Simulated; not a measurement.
Candidate structures of MgSe, relaxed level by level: MgSe (F-43m, No. 216, 2 atoms in the cell; start mp-13031; a measured phase of this formula has another space group); MgSe (P6₃mc, No. 186, 4 atoms in the cell; start mp-1018040; a measured phase of this formula has another space group); rock-salt MgSe. Levels: LDA (plane waves, PAW), PBE (PAW), PBEsol (PAW), r²SCAN (plane waves, PAW).

### Question
Rank the structures in energy at 0 K, level by level.

### Answer
Lowest: LDA, rock-salt MgSe; PBE, MgSe (P6₃mc, No. 186, 4 atoms in the cell; start mp-1018040; a measured phase of this formula has another space group) (within 10 meV/atom of MgSe (F-43m, No. 216, 2 atoms in the cell; start mp-13031; a measured phase of this formula has another space group), too close to call); PBEsol, rock-salt MgSe; r²SCAN, MgSe (P6₃mc, No. 186, 4 atoms in the cell; start mp-1018040; a measured phase of this formula has another space group) (within 10 meV/atom of MgSe (F-43m, No. 216, 2 atoms in the cell; start mp-13031; a measured phase of this formula has another space group), too close to call). Energies above the lowest of these candidates, meV/atom:

```
structure                                                                                                               LDA  PBE  PBEsol  r²SCAN
----------------------------------------------------------------------------------------------------------------------  ---  ---  ------  ------
MgSe (P6₃mc, No. 186, 4 atoms in the cell; start mp-1018040; a measured phase of this formula has another space group)   50    0      44       0
MgSe (F-43m, No. 216, 2 atoms in the cell; start mp-13031; a measured phase of this formula has another space group)     55    5      50       5
rock-salt MgSe                                                                                                            0   20       0      11
```

Built from the ideal rock-salt prototype: rock-salt MgSe.

Static-lattice energies; unlike cells have unlike k meshes, which leaves some meV/atom of uncertainty, and other structures than these can lie lower.

Note: the relaxation could not lower the start's symmetry, so the cell can be a saddle point above a distorted one.

A start named mp-… is a Materials Project structure, which need not be a measured phase.
